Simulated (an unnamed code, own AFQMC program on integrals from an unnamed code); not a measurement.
# SiNH (triplet): quantum Monte Carlo beside coupled cluster at distance Si1–N2 = 1.701 Å, cc-pVDZ, part 2 of 2

unnamed code, Gaussian basis, and an in-house AFQMC program on its integrals; all values are calculated; cc-pVDZ, frozen cores. The steps go on from the part before.

### 13 Phaseless AFQMC, CISD trial on UHF (settings varied)

It reads the integrals that the CCSD(T) run on this determinant wrote.

Launch:

```console
$ afqmc ham --method phaseless --trial cisd --walkers 20 --populations 1 --least-time 40 --time-step 0.01 --steps-per-block 50 --equilibration-blocks 6 --max-blocks 80 --target-error 0.00076 --factor-cut 1e-05 --start determinant --seed 4889 --release-times 0.2,0.4 --release-step 0.1 --release-every 2 --taylor-order 4
```

What it wrote:

```text
orbitals 31  electrons 6 4  factors 228 of 365
reference energy -343.85212007 Eh
CCSD correlation -0.23154136 Eh in 18 cycles, weight of the determinant in the CISD state 0.8247
energy of the start -344.083661 Eh
 block  time / (1/Eh)  mean weight  energy / Eh
     1     0.500  1.0007  -344.081436
     2     1.000  0.9987  -344.082626
     3     1.500  1.0064  -344.096497
     4     2.000  1.0036  -344.089165
     5     2.500  1.0052  -344.091652
     6     3.000  0.9940  -344.106028
     7     3.500  0.9903  -344.103844
     8     4.000  0.9937  -344.090110
     9     4.500  0.9950  -344.082806
    10     5.000  0.9996  -344.088460
    11     5.500  1.0086  -344.088001
    13     6.500  1.0036  -344.086456
    15     7.500  1.0004  -344.093698
    17     8.500  0.9947  -344.087038
    19     9.500  0.9958  -344.087497
    21    10.500  1.0046  -344.093617
    23    11.500  0.9941  -344.092116
    25    12.500  1.0004  -344.095273
    27    13.500  1.0071  -344.092510
    29    14.500  1.0073  -344.098436
    31    15.500  0.9989  -344.084661
    33    16.500  0.9985  -344.107940
    35    17.500  1.0014  -344.091247
    37    18.500  0.9928  -344.089048
    39    19.500  0.9928  -344.097417
    41    20.500  1.0003  -344.084786
    43    21.500  0.9954  -344.095391
    45    22.500  0.9907  -344.105514
    47    23.500  0.9880  -344.113377
    49    24.500  1.0012  -344.100797
    51    25.500  1.0088  -344.107737
    53    26.500  1.0131  -344.084520
    55    27.500  1.0077  -344.103400
    57    28.500  0.9854  -344.113683
    59    29.500  1.0047  -344.105758
    61    30.500  1.0048  -344.103458
    63    31.500  1.0063  -344.092305
    65    32.500  1.0046  -344.091685
    67    33.500  0.9923  -344.089716
    69    34.500  0.9984  -344.090288
    71    35.500  0.9954  -344.084231
    73    36.500  1.0029  -344.083642
    75    37.500  0.9944  -344.102774
    77    38.500  0.9994  -344.092137
    79    39.500  1.0047  -344.098559
    81    40.500  0.9971  -344.088457
    83    41.500  0.9990  -344.098821
    85    42.500  1.0082  -344.084298
blocks merged  error / Eh  count
     1  0.001098  80
     2  0.001259  40
     4  0.001586  20
     8  0.001801  10
released: time / (1/Eh)  energy / Eh  error  mean overlap
  0.20  -344.090410  0.003411  1.0173
  0.40  -344.093658  0.001600  1.0122
energy -344.093144 +/- 0.001586 Eh
```

Hardware: 1 thread of Arm Neoverse V2, shared host.

Energy -9363.2514 ± 0.0431 eV. The run doesn't count as converged. Caveats: constraint bias not in the error; error not settled; error above the target.

### 14 Phaseless AFQMC, single-determinant trial on UHF (settings varied)

It reads the integrals that the CCSD(T) run on this determinant wrote.

Launch:

```console
$ afqmc ham --method phaseless --trial hf --walkers 160 --populations 1 --least-time 40 --time-step 0.0025 --steps-per-block 25 --equilibration-blocks 48 --max-blocks 640 --target-error 0.00076 --factor-cut 1e-05 --start spin_pure --seed 5735 --taylor-order 8
```

What it wrote:

```text
orbitals 31  electrons 6 4  factors 228 of 365
reference energy -343.85212007 Eh
CCSD correlation -0.23154136 Eh in 18 cycles, weight of the determinant in the CISD state 0.8247
energy of the start -343.852605 Eh
 block  time / (1/Eh)  mean weight  energy / Eh
     1     0.062  0.9998  -343.888278
     2     0.125  1.0001  -343.915829
     3     0.188  1.0003  -343.938539
     4     0.250  1.0009  -343.960306
     5     0.312  1.0006  -343.977829
     6     0.375  0.9996  -343.988303
     7     0.438  1.0002  -343.999810
     8     0.500  1.0000  -344.012397
     9     0.562  1.0006  -344.008090
    10     0.625  1.0006  -344.016000
    18     1.125  1.0003  -344.070299
    35     2.188  1.0007  -344.080125
    52     3.250  0.9998  -344.057330
    69     4.312  1.0004  -344.092447
    86     5.375  0.9994  -344.083718
   103     6.438  0.9998  -344.053045
   120     7.500  0.9991  -344.074591
   137     8.562  1.0011  -344.088659
   154     9.625  1.0012  -344.082050
   171    10.688  0.9998  -344.102537
   188    11.750  0.9999  -344.059920
   205    12.812  1.0006  -344.091693
   222    13.875  0.9997  -344.087457
   239    14.938  1.0002  -344.079862
   256    16.000  1.0003  -344.098166
   273    17.062  1.0001  -344.097313
   290    18.125  1.0015  -344.126069
   307    19.188  1.0001  -344.162799
   324    20.250  0.9998  -344.121983
   341    21.312  1.0002  -344.099408
   358    22.375  0.9999  -344.118228
   375    23.438  0.9993  -344.070869
   392    24.500  1.0004  -344.089058
   409    25.562  1.0003  -344.095090
   426    26.625  0.9999  -344.101688
   443    27.688  0.9995  -344.091787
   460    28.750  1.0000  -344.104969
   477    29.813  0.9994  -344.090536
   494    30.875  1.0000  -344.110655
   511    31.938  0.9994  -344.071785
   528    33.000  0.9994  -344.061503
   545    34.062  0.9996  -344.103990
   562    35.125  1.0003  -344.096222
   579    36.188  1.0001  -344.092061
   596    37.250  0.9999  -344.097208
   613    38.312  1.0001  -344.140361
   630    39.375  1.0009  -344.107234
   647    40.438  1.0010  -344.083513
   664    41.500  0.9998  -344.084635
   681    42.562  1.0006  -344.068755
blocks merged  error / Eh  count
     1  0.000745  640
     2  0.001018  320
     4  0.001379  160
     8  0.001790  80
    16  0.002304  40
    32  0.002538  20
    64  0.003231  10
energy -344.092810 +/- 0.002538 Eh
```

Hardware: 1 thread of Arm Neoverse V2, shared host.

Energy -9363.2424 ± 0.0691 eV. The run doesn't count as converged. Caveats: constraint bias not in the error; error above the target. The error still grows with block length (0.0627 to 0.0879 eV), so the bar may be too small.

### 15 AFQMC on the ladder

On the UHF determinant, counted from CCSDT(Q) (a yardstick, not exact):

| level | energy (eV) | from CCSDT(Q) (kJ/mol) | statistical error (kJ/mol) |
| --- | --- | --- | --- |
| HF | -9356.6929 | +643.4 |  |
| MP2 | -9362.0584 | +125.7 |  |
| CCSD | -9362.9934 | +35.5 |  |
| CCSD(T) | -9363.2239 | +13.3 |  |
| CCSDT(Q) | -9363.3614 | 0.0 |  |
| Phaseless AFQMC, CISD trial, step 0.005, 60 walkers | -9363.3151 | +4.5 | 2.0 |
| Phaseless AFQMC, single-determinant trial, step 0.005, 120 walkers | -9363.1564 | +19.8 | 6.5 |
| Free-projection AFQMC, CISD trial, step 0.03, 60 walkers | -9363.3050 | +5.4 | 2.0 |

The functionals' totals stand on their own zeros and serve differences with other points: PBE -9374.040 eV; r2SCAN -9378.239 eV; PBE0 -9374.682 eV; B3LYP -9380.285 eV; wB97M-V -9378.602 eV; B2PLYP -9374.811 eV.

### 16 What came out

This closing draws on all 2 parts.

| quantity | value |
| --- | --- |
| CCSD(T) on UHF from CCSDT(Q) | +13.3 kJ/mol |
| Phaseless AFQMC, CISD trial on UHF from CCSDT(Q) | +4.5 ± 2.0 kJ/mol |
| Phaseless AFQMC, single-determinant trial on UHF from CCSDT(Q) | +19.8 ± 6.5 kJ/mol |
| Free-projection AFQMC, CISD trial on UHF from CCSDT(Q) | +5.4 ± 2.0 kJ/mol |

What this shows: On UHF the phaseless walk with the CISD trial lies +4.5 kJ/mol from CCSDT(Q), within three error bars. Free projection has no constraint; at the last time it gives +5.4 ± 2.0 kJ/mol, and from a start that isn't spin pure other spins can mix in. Error bars are statistical and leave out the constraint, the time step and what remains of the start.
